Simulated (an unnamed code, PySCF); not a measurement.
Molecule: C3H9BO2, net charge 0, singlet state. 
Coordinates optimised at B3LYP-D3(BJ)/def2-TZVP (unnamed code):
SMILES: B(C)(OC)OC
```xyz
15

B     -0.0105    -0.0186    -0.0022
C      0.3088     1.5174     0.1851
O     -1.2676    -0.5473    -0.0467
C     -2.4441     0.2312     0.0714
O      0.9749    -0.9555    -0.1368
C      2.3499    -0.6213    -0.1187
H      0.8951     1.8960    -0.6577
H     -0.5748     2.1472     0.2795
H      0.9251     1.6785     1.0748
H     -3.2933    -0.4471     0.0010
H     -2.4892     0.7489     1.0332
H     -2.5198     0.9703    -0.7305
H      2.9146    -1.5440    -0.2443
H      2.6090     0.0614    -0.9328
H      2.6395    -0.1598     0.8294
```
Charge 0, spin multiplicity 1.


Wanted: enthalpy of formation at 298 K (from the atomisation energy, B3LYP-D3(BJ)/def2-TZVP harmonic zero-point and thermal terms from the unnamed code, and the atoms' enthalpies of formation in the G2/97 table, which holds older values for B and Si; no spin-orbit terms, and no core term in the frozen-core levels), in kJ/mol. Correlated levels leave the core frozen unless marked. Open shells are spin-unrestricted. Spin-orbit coupling is left out. Non-relativistic. The coupled-cluster limit lacks core correlation, which all-electron functionals hold. CBS marks a two-point X^-3 extrapolation of the correlation energy; Hartree-Fock from the larger set. The bracket is a focal-point correction in the basis named.

```json
[
 {"level": "HF/6-31G", "program": "unnamed code", "enthalpy of formation at 298 K (kJ/mol)": "1201.1"},
 {"level": "PBE/def2-TZVPD", "program": "unnamed code", "enthalpy of formation at 298 K (kJ/mol)": "-718.3"},
 {"level": "BLYP/def2-TZVPD", "program": "unnamed code", "enthalpy of formation at 298 K (kJ/mol)": "-561.9"},
 {"level": "revPBE/def2-TZVPD", "program": "unnamed code", "enthalpy of formation at 298 K (kJ/mol)": "-504.7"},
 {"level": "B3LYP/def2-TZVPD", "program": "unnamed code", "enthalpy of formation at 298 K (kJ/mol)": "-591.0"},
 {"level": "BHLYP/def2-TZVPD", "program": "unnamed code", "enthalpy of formation at 298 K (kJ/mol)": "-436.7"},
 {"level": "TPSSh-D4/def2-TZVPD", "program": "PySCF + dftd4", "enthalpy of formation at 298 K (kJ/mol)": "-639.2"},
 {"level": "r2SCAN0-D4/def2-TZVPD", "program": "unnamed code + dftd4", "enthalpy of formation at 298 K (kJ/mol)": "-562.6"},
 {"level": "CAM-B3LYP/def2-TZVPD", "program": "unnamed code", "enthalpy of formation at 298 K (kJ/mol)": "-646.4"},
 {"level": "LC-wPBE-D3(BJ)/def2-TZVPD", "program": "unnamed code + dftd3", "enthalpy of formation at 298 K (kJ/mol)": "-643.9"},
 {"level": "B2GP-PLYP-D3(BJ)/def2-TZVPD", "program": "unnamed code + dftd3", "enthalpy of formation at 298 K (kJ/mol)": "-562.1"},
 {"level": "B2PLYP/def2-TZVPD", "program": "unnamed code", "enthalpy of formation at 298 K (kJ/mol)": "-559.6"},
 {"level": "RPA@PBE/cc-pVQZ", "program": "unnamed code", "enthalpy of formation at 298 K (kJ/mol)": "-305.9"},
 {"level": "MP2/cc-pVTZ", "program": "unnamed code", "enthalpy of formation at 298 K (kJ/mol)": "-587.1"},
 {"level": "SCS-MP2/cc-pVDZ", "program": "unnamed code", "enthalpy of formation at 298 K (kJ/mol)": "-235.4"},
 {"level": "SCS-MP2/cc-pVTZ", "program": "unnamed code", "enthalpy of formation at 298 K (kJ/mol)": "-554.5"},
 {"level": "CCSD/aug-cc-pVDZ", "program": "unnamed code", "enthalpy of formation at 298 K (kJ/mol)": "-176.3"},
 {"level": "CCSD/cc-pVDZ", "program": "unnamed code", "enthalpy of formation at 298 K (kJ/mol)": "-137.0"},
 {"level": "CCSD(T) with core electrons/cc-pwCVTZ", "program": "unnamed code", "enthalpy of formation at 298 K (kJ/mol)": "-517.8"},
 {"level": "RI-MP2/CBS(cc-pVTZ,cc-pVQZ)+[CCSD(T)-MP2]/cc-pVDZ", "program": "unnamed code", "enthalpy of formation at 298 K (kJ/mol)": "-637.2"},
 {"level": "RI-MP2/CBS(cc-pVTZ,cc-pVQZ)+[CCSD(T)-MP2]/cc-pVTZ", "program": "unnamed code", "enthalpy of formation at 298 K (kJ/mol)": "-628.3"}
]
```
